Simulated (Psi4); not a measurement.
# PBE0/def2-SVP run of C4H6S (2,3-dihydrothiophene)

What is the vertical singlet–triplet gap of C4H6S (2,3-dihydrothiophene) at PBE0/def2-SVP? 

Program for the calculation: Psi4 1.11.

## 1. The molecule

The species is C4H6S (11 atoms), meant as a singlet with charge 0. SMILES: `C1=CSCC1`. Geometry: relaxed at PBE0-D4/def2-TZVP. This is one conformer, not always the lowest.

Bond lengths: C1–C2 1.329 Å, C2–S3 1.749 Å, S3–C4 1.823 Å, C1–C5 1.500 Å, C4–C5 1.528 Å, C1–H6 1.083 Å, C2–H7 1.082 Å, C4–H8 1.089 Å, C4–H9 1.092 Å, C5–H10 1.099 Å, C5–H11 1.093 Å. Some angles: C1–C2–S3 115.0°, C2–C1–C5 114.2°, C2–S3–C4 90.3°, S3–C4–C5 106.7°, C1–C5–C4 106.3°, C1–C2–H7 126.2°, S3–C2–H7 118.7°, C2–C1–H6 123.2°, C5–C1–H6 122.4°, S3–C4–H8 109.2°.

## 2. Energy and gradient at PBE0/def2-SVP

Input file calc.py:

```python
import psi4

psi4.set_memory('1600 MB')
psi4.set_num_threads(1)
psi4.core.set_output_file('c4h6s.out', False)

geom = psi4.geometry("""
0 1
C      0.280500     1.058200    -0.374100
C      1.266700     0.759000     0.465700
S      1.220700    -0.865500     1.112000
C     -0.478300    -1.076400     0.485100
C     -0.649000    -0.083500    -0.663200
H      0.197200     2.015800    -0.873100
H      2.082600     1.409500     0.751800
H     -0.623300    -2.113100     0.183800
H     -1.164400    -0.846900     1.303500
H     -0.374400    -0.543900    -1.622300
H     -1.692700     0.229900    -0.748800
symmetry c1
""")

psi4.set_options({
    'basis': 'def2-SVP',
    'reference': 'rks',
    'puream': True,
    'e_convergence': 1e-09,
    'd_convergence': 1e-08,
    'scf_type': 'pk',
    'dft_radial_points': 99,
    'dft_spherical_points': 590,
})

e, wfn = psi4.gradient("pbe0", return_wfn=True)
psi4.oeprop(wfn, "DIPOLE", "LOWDIN_CHARGES", "MULLIKEN_CHARGES")
print('gradient / Eh bohr^-1')
print(e.np.round(6))
print(f'energy = {wfn.energy():.10f} Eh')
```

The run is started by

```console
$ python calc.py
```

c4h6s.out (excerpt; [...] marks lines left out):

```text
[...]
  Running in c1 symmetry.
[...]
  Nuclear repulsion =  218.161995706554393
[...]
  Multiplicity = 1
[...]
  Nalpha       = 23
  Nbeta        = 23
[...]
    Number of basis functions: 104
[...]
   @RKS iter   1:  -553.29448269144325    1.56568e-01   7.48718e-03 DIIS/ADIIS
[...]
   @RKS iter  12:  -553.64037824301295   -2.42153e-11   7.93392e-09 DIIS
[...]
    Orbital Energies [Eh]
    ---------------------
    Doubly Occupied:
       1A    -88.997564     2A    -10.263005     3A    -10.254805
       4A    -10.245524     5A    -10.232807     6A     -7.999850
       7A     -5.942141     8A     -5.938356     9A     -5.932113
      10A     -0.880702    11A     -0.747232    12A     -0.741872
      13A     -0.602392    14A     -0.556686    15A     -0.511686
      16A     -0.487245    17A     -0.405166    18A     -0.396280
      19A     -0.390388    20A     -0.372842    21A     -0.337265
      22A     -0.317733    23A     -0.211476
[...]
  @RKS Final Energy:  -553.64037824301295
   => Energetics <=
    Nuclear Repulsion Energy =            218.1619957065543929
    One-Electron Energy =               -1191.5401421817709888
    Two-Electron Energy =                 457.0744065974744217
    DFT Exchange-Correlation Energy =     -37.3366383652707796
    Empirical Dispersion Energy =           0.0000000000000000
    VV10 Nonlocal Energy =                  0.0000000000000000
    Total Energy =                       -553.6403782430129468
[...]
  -Total Gradient:
     Atom            X                  Y                   Z
    ------   -----------------  -----------------  -----------------
       1        0.005989223306     0.000438074920     0.003923003838
       2       -0.002806251247     0.002585702817    -0.003105502738
       3       -0.004285211226     0.004627453704    -0.004211689896
       4       -0.001818741492    -0.003024925971     0.003356912378
       5       -0.001704745668    -0.000150191212    -0.003686838910
       6        0.000465838295    -0.005953828764     0.002995817728
       7       -0.005454819405    -0.004355204834    -0.001824727884
       8        0.001167712803     0.006004109409     0.001333083925
       9        0.004085765008    -0.000886335331    -0.004671483559
      10       -0.001212882329     0.002164637111     0.004949716199
      11        0.005579195782    -0.001450180312     0.000945857258
[...]
 Multipole Moments:
 ------------------------------------------------------------------------------------
     Multipole            Electronic (a.u.)      Nuclear  (a.u.)        Total (a.u.)
 ------------------------------------------------------------------------------------
 L = 1.  Multiply by 2.5417464519 to convert [e a0] to [Debye]
 Dipole X            :          3.7622044           -4.2351028           -0.4728984
 Dipole Y            :         -1.2311912            1.4087494            0.1775582
 Dipole Z            :          2.7839566           -3.1138911           -0.3299345
 Magnitude           :                                                    0.6033378
[...]
  Mulliken Charges: (a.u.)
   Center  Symbol    Alpha    Beta     Spin     Total
       1     C     3.05132  3.05132  0.00000 -0.10263
       2     C     3.03806  3.03806  0.00000 -0.07612
       3     S     8.02817  8.02817  0.00000 -0.05634
       4     C     3.07191  3.07191  0.00000 -0.14382
       5     C     2.99914  2.99914  0.00000  0.00173
       6     H     0.48333  0.48333  0.00000  0.03334
       7     H     0.46938  0.46938  0.00000  0.06125
       8     H     0.46014  0.46014  0.00000  0.07972
       9     H     0.45496  0.45496  0.00000  0.09008
      10     H     0.47010  0.47010  0.00000  0.05981
      11     H     0.47350  0.47350  0.00000  0.05299
[...]
```

The script printed:

```text
gradient / Eh bohr^-1
[[ 0.005989  0.000438  0.003923]
 [-0.002806  0.002586 -0.003106]
 [-0.004285  0.004627 -0.004212]
 [-0.001819 -0.003025  0.003357]
 [-0.001705 -0.00015  -0.003687]
 [ 0.000466 -0.005954  0.002996]
 [-0.005455 -0.004355 -0.001825]
 [ 0.001168  0.006004  0.001333]
 [ 0.004086 -0.000886 -0.004671]
 [-0.001213  0.002165  0.00495 ]
 [ 0.005579 -0.00145   0.000946]]
energy = -553.6403782430 Eh
```

Run time: 26 s. Hardware: 1 thread of Intel Xeon 6975P-C (Granite Rapids), shared host; peak memory 0.69 GiB.

## 3. The triplet at the same level

Input file run.py:

```python
import psi4

psi4.set_memory(1600000000)
psi4.set_num_threads(1)
psi4.core.set_output_file('run.log', False)

geom = psi4.geometry("""
0 3
C      0.280500     1.058200    -0.374100
C      1.266700     0.759000     0.465700
S      1.220700    -0.865500     1.112000
C     -0.478300    -1.076400     0.485100
C     -0.649000    -0.083500    -0.663200
H      0.197200     2.015800    -0.873100
H      2.082600     1.409500     0.751800
H     -0.623300    -2.113100     0.183800
H     -1.164400    -0.846900     1.303500
H     -0.374400    -0.543900    -1.622300
H     -1.692700     0.229900    -0.748800
units angstrom
symmetry c1
""")

options = {'basis': 'def2-SVP', 'reference': 'uks', 'puream': True, 'e_convergence': 1e-09, 'd_convergence': 1e-08, 'scf_type': 'pk', 'dft_radial_points': 99, 'dft_spherical_points': 590, 'maxiter': 200}
psi4.set_options(options)

E = psi4.gradient('pbe0')
print('gradient / Eh bohr^-1')
print(E.np.round(6))
```

The run is started by

```console
$ python run.py
```

run.log (excerpt; [...] marks lines left out):

```text
[...]
  Running in c1 symmetry.
[...]
  Nuclear repulsion =  218.161995706554393
[...]
  Multiplicity = 3
[...]
  Nalpha       = 24
  Nbeta        = 22
[...]
    Number of basis functions: 104
[...]
   @UKS iter   1:  -552.99937410792836    4.51676e-01   8.78544e-03 ADIIS/DIIS
[...]
   @UKS iter  17:  -553.50733066877615   -2.50111e-12   4.07275e-09 DIIS
[...]
   @S^2 Observed:                2.008164286E+00
[...]
  @UKS Final Energy:  -553.50733066877615
   => Energetics <=
    Nuclear Repulsion Energy =            218.1619957065543929
    One-Electron Energy =               -1191.1357700129333352
    Two-Electron Energy =                 456.8244915870932346
    DFT Exchange-Correlation Energy =     -37.3580479494904196
    Empirical Dispersion Energy =           0.0000000000000000
    VV10 Nonlocal Energy =                  0.0000000000000000
    Total Energy =                       -553.5073306687761487
[...]
  -Total Gradient:
     Atom            X                  Y                   Z
    ------   -----------------  -----------------  -----------------
       1        0.133436219852    -0.023479067538     0.102220098084
       2       -0.133985876937     0.047714435690    -0.116531502014
       3        0.002875868301    -0.020718355109     0.012847582950
       4       -0.000412704833     0.001328097825     0.002061913597
       5       -0.011057325705    -0.013911429975    -0.005773736858
       6        0.001666620373    -0.003468378013     0.003629043564
       7       -0.004527641941    -0.000298355311    -0.002940611647
       8        0.000954446500     0.006882684512     0.000484599894
       9        0.003812063190    -0.000413142806    -0.003929593759
      10        0.000251834153     0.007977194373     0.005854447721
      11        0.006991824050    -0.001614043824     0.002081816880
[...]
```

Standard output:

```text
gradient / Eh bohr^-1
[[ 0.133436 -0.023479  0.10222 ]
 [-0.133986  0.047714 -0.116532]
 [ 0.002876 -0.020718  0.012848]
 [-0.000413  0.001328  0.002062]
 [-0.011057 -0.013911 -0.005774]
 [ 0.001667 -0.003468  0.003629]
 [-0.004528 -0.000298 -0.002941]
 [ 0.000954  0.006883  0.000485]
 [ 0.003812 -0.000413 -0.00393 ]
 [ 0.000252  0.007977  0.005854]
 [ 0.006992 -0.001614  0.002082]]
```

Run time: 46 s. Hardware: 1 thread of Intel Xeon 6975P-C (Granite Rapids), shared host; peak memory 0.69 GiB.

## 4. What came out

Level: PBE0/def2-SVP.

| quantity | value |
| --- | --- |
| singlet: total energy | -553.64038 Eh |
| singlet: dipole moment | 1.53 D |
| singlet: HOMO energy | -5.75 eV |
| singlet: LUMO energy | 0.43 eV |
| singlet: HOMO–LUMO gap | 6.18 eV |
| singlet: largest force on an atom | 0.390 eV/Å |
| triplet: total energy | -553.50733 Eh |
| triplet: dipole moment | 1.43 D |
| triplet: HOMO energy (highest over α and β) | -2.40 eV |
| triplet: ⟨S²⟩ | 2.008 |
| triplet: largest force on an atom | 9.455 eV/Å |
| vertical energy of the triplet above the singlet | 3.620 eV |

At this shape the triplet lies 3.62 eV (349 kJ/mol) above the singlet. The largest force (singlet) is 0.39 eV/Å: the shape isn't a stationary point for this species at this level.
